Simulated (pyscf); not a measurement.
A first-order saddle from PySCF, ωB97X-D3(BJ)/def2-SVP:

```
Ga
H 1 1.5444
H 1 1.5604 2 133.81
O 1 1.8780 2 111.52 3 152.96
H 4 0.9644 1 122.16 2 -159.64
As 4 2.0305 5 112.17 1 130.46
H 6 1.5228 4 89.59 5 133.14
H 1 2.0827 2 98.58 4 108.89
H 8 0.8014 1 82.27 2 -80.21
```

Surface: singlet, charge 0. Lowest wavenumbers (cm⁻¹): 269i, 139, 140, 246, 376.

Problem. What reaction is this the transition state of?

Solution. HO–AsH₂ + GaH₃ <-> HO–AsH–GaH₂ + H₂, a four-centre exchange read from left to right: As–H, Ga–H broken and As–Ga, H–H formed. At ωB97M-D3(BJ)/def2-TZVP it lies +68.4 kJ/mol from the left side and +101.9 kJ/mol from the right (each side as separated species at their lowest minima found). On the reactant side the descent ends in an adduct with a Ga–O contact (not fully relaxed), 75.7 kJ/mol under the separated species and 135.2 kJ/mol under the saddle at ωB97X-D3(BJ)/def2-TZVP. On the product side the descent ends in an adduct with a Ga–O contact (not fully relaxed), 4.7 kJ/mol under the separated species and 119.0 kJ/mol under the saddle at ωB97X-D3(BJ)/def2-TZVP. At the saddle there is also a short Ga–H contact that neither side keeps. At ωB97X-D3(BJ)/def2-TZVP the barrier from the zero used here is 59.5 kJ/mol. The same reactants have a lower exit, to AsH₃ + HO–GaH₂ (barrier +19.9 kJ/mol at ωB97M-D3(BJ)/def2-TZVP, against +68.4 kJ/mol here). HO–AsH–GaH₂ is closed by a dative Ga–O contact. HO–AsH–GaH₂ lies 103.3 kJ/mol over its isomer HO–GaH–AsH₂ (electronic energy, ωB97M-D3(BJ)/def2-TZVP). One saddle was located; it need not be the lowest between these sides. Elements up to Kr have no core potential and no relativistic terms here.
